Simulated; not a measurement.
Mulliken charges of C$_{2}$H$_{3}$ClFN, SMILES `N=C(F)CCl` from ωB97M-V/def2-TZVPP (PBE0-D4/def2-TZVP geometry).

| atom | x (Å) | y (Å) | z (Å) | charge (e) |
| --- | --- | --- | --- | --- |
| N1 | 0.629 | 1.051 | 1.162 | -0.158 |
| C2 | 0.453 | -0.049 | 0.616 | 0.150 |
| F3 | 1.022 | -1.140 | 1.142 | -0.174 |
| C4 | -0.317 | -0.464 | -0.601 | -0.150 |
| Cl5 | -1.121 | 0.891 | -1.394 | -0.094 |
| H6 | 0.138 | 1.781 | 0.652 | 0.131 |
| H7 | 0.361 | -0.931 | -1.316 | 0.148 |
| H8 | -1.073 | -1.197 | -0.317 | 0.148 |

By hand: the dipole of these point charges (1 e Å = 4.8032 D).

Σ q r = (-0.144, -0.071, -0.225) e Å, of length 0.276 e Å = 1.33 D.

How does the dipole of the full density compare? (Best estimate.)

The program gave: (-0.239, -0.197, -0.395) e Å, 2.41 D; the point charges give 0.55 times that, at 8° from its direction.

Point charges leave out the atoms' own dipoles, such as those of lone pairs, and Mulliken's split depends on the basis, so the two needn't agree.

Wall times of runs on this molecule (8 atoms): PBE0-D4/def2-TZVPP single point, 3.8 s; B97M-V/def2-TZVPP single point, 13 s; PBE0-D4/def2-TZVP relaxation, 35 s; PBE0-D4/def2-TZVP vibrational analysis, 2.4 min. They ran on 2 threads of Arm Neoverse V1. The hosts were shared, so the times are rough. The program was a development build.
